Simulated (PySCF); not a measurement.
## Telling isomers of C4H6O2 apart by NMR

One computed conformer, no solvent model, one averaged value for each set of equivalent atoms, non-relativistic Hamiltonian. Shielding tensors at PBE0/pcSseg-1 (GIAO); structure optimised with GFN2-xTB; J couplings at B3LYP/pcJ-1 (spin–dipole term left out of most H,H and C,H couplings); PySCF 2.14.0 with density-fitted response routines.

Referencing at the same level of theory: 1H (31.72 ppm) and 13C (186.93 ppm) vs TMS. Multiplet labels drop J under 1 Hz and among equivalent protons, and merge close values. Unscaled 3J(H,H) run several per cent high. Vicinal couplings that depend on rotamer populations or ring flexing (ring, CH–CH, X–H and H–F types) are those of the one conformer. Shifts are as computed. Against solution values, carbons near 30 ppm lie about +3 ppm off and those near 130 ppm about +5 ppm. Of 1211 compounds with measured shifts, 218 miss one by over three times the rms of a fit or turn the order of signals round; such compounds aren't used in these exercises.

(1) Tabulate the signals of `C[C@H]1CC(=O)O1`, `C=CC(=O)OC` and their relative energies.

(2) What is the quickest way to tell C[C@H]1CC(=O)O1 from C=CC(=O)OC?

## Answers

(1) 
| SMILES | carbon types | δC | δH | E rel. (kcal/mol) |
| --- | --- | --- | --- | --- |
| C[C@H]1CC(=O)O1 | 1×C 1×CH 1×CH2 1×CH3 | 170.5, 67.6, 47.8, 23.2 | 4.47 (quint of d, 1H), 3.42 (dd, 1H), 2.82 (dd, 1H), 1.49 (d, 3H) | 0.0 |
| C=CC(=O)OC | 1×C 1×CH 1×CH2 1×CH3 | 173.2, 140.6, 136.2, 53.7 | 6.98 (m, 1H), 6.30 (m, 1H), 6.21 (m, 1H), 3.92 (s, 3H) | 8.2 |

Energies are electronic energies at PBE0/pcSseg-1 on these geometries, without zero-point or thermal terms, each for the one conformer computed, which needn't be the lowest.

(2) Both give the same number of carbon signals, with the same numbers of each carbon type, so the positions decide. The first has an sp3 CH bonded to O at 67.6 ppm, the second a β carbon of a C=C–C=O unit (CH2) at 140.6 ppm. Their most deshielded carbons lie at 170.5 and 173.2 ppm. In the proton spectra the most deshielded non-exchanging signals are 4.47 (quint of d, J = 6.3, 3.9 Hz, 1H) and 6.98 (m, 1H).

Wall-clock times with 12 atoms in the input: PBE0/pcSseg-1 NMR shielding (2 runs), 10 to 16 s each; B3LYP/pcJ-1 indirect spin-spin coupling (2 runs), 22 to 33 s each. They ran on one thread (processor not recorded). This isn't a like-for-like benchmark.
